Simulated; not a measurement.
One change: `CCC` becomes `CCCF`.

PBE0-D4/def2-TZVP geometries, multiplicity 1. Each molecule was computed in one conformer, which needn't be the lowest.

```tsv
property	`CCC`
LUMO energy (PBE0/def2-TZVPP) / eV	1.31
size of the dipole moment (B3LYP/def2-TZVPP) / D	0.09
HOMO–LUMO gap (PBE/def2-TZVPP) / eV	8.22
size of the dipole moment (PBE/def2-TZVPP) / D	0.09
HOMO energy (ωB97M-V/def2-TZVPP) / eV	-11.46
HOMO energy (B3LYP/def2-TZVPP) / eV	-8.95
```

(1) Give the same properties after the change, and the shifts. (Estimate.)

## Answers

(1) The program gave:
```tsv
property	`CCCF`	shift
LUMO energy (PBE0/def2-TZVPP) / eV	1.32	0.01
size of the dipole moment (B3LYP/def2-TZVPP) / D	1.81	1.72
HOMO–LUMO gap (PBE/def2-TZVPP) / eV	8.13	-0.09
size of the dipole moment (PBE/def2-TZVPP) / D	1.69	1.60
HOMO energy (ωB97M-V/def2-TZVPP) / eV	-11.65	-0.19
HOMO energy (B3LYP/def2-TZVPP) / eV	-9.05	-0.10
```

Dipoles are sizes alone; their direction can turn.

B3LYP here is the variant with VWN-RPA as its local correlation; programs differ in this.

Positive LUMOs are unbound, so they and the gaps depend on the basis.

Wall times of runs on species here (11 atoms): PBE0-D4/def2-TZVPP single point (2 runs), 1.7 to 2.3 s each; PBE0-D4/def2-TZVP vibrational analysis (2 runs), 71 s to 1.7 min each. They ran on 2 to 4 threads of Intel Xeon Platinum 8175M (where recorded). Some hosts were shared, so the times are rough. The program was a development build.
